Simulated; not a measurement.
Which method gave which barrier?

Saddle point of C2H4ClF, closed shell (C₂H₄ClF (CC(F)Cl) → C₂H₃F (C=CF) + HCl; bonds formed: Cl1–H8; bonds broken: Cl1–C2, C5–H8), PBE0-D4/def2-TZVP structure:

Cl1  (-0.028, -1.967, 1.134)
C2  (-0.143, -0.153, -0.746)
H3  (0.561, -0.802, -1.254)
F4  (-1.357, -0.268, -1.160)
C5  (0.183, 0.776, 0.239)
H6  (-0.580, 1.500, 0.502)
H7  (1.218, 1.102, 0.252)
H8  (0.145, -0.188, 1.034)
(Å)

Computed with an electronic-structure code (basis: def2-TZVPP, with def2-QZVPP for the basis limit); correlated methods freeze the cores. Extrapolation: Hartree–Fock as exp(−7.88 √X), correlation as X^−2.97. Four methods, as single points on the PBE0-D4 structures, gave these electronic barriers from the start structure: 2.180, 2.300, 2.631, 2.815 eV.

(1) The methods were, in alphabetical order, BHLYP-D4, HF, PBE-D4, r2SCAN-D4. Which gave which? (Judge from chemistry; the calculation decides.)

The T1 diagnostic stays at or below 0.023.

Results:

(1) Computed: PBE-D4 2.180; r2SCAN-D4 2.300; BHLYP-D4 2.631; HF 2.815 eV. For comparison, CCSD(T) at an estimated basis limit (MP2 extrapolated from triple and quadruple zeta, plus CCSD(T) − MP2 in triple zeta) gives 2.636 eV.

For scale, one of the runs: CCSD(T)/def2-TZVPP, 191 basis functions, launched by `dft run in.yaml --threads 2 --pin off --events-out ev --progress --plain --max-ram 4352MiB`. Time: 2.1 min of wall clock on 2 CPU threads of an Arm Neoverse N1; the host was shared. Peak host memory: 2.2 GiB.
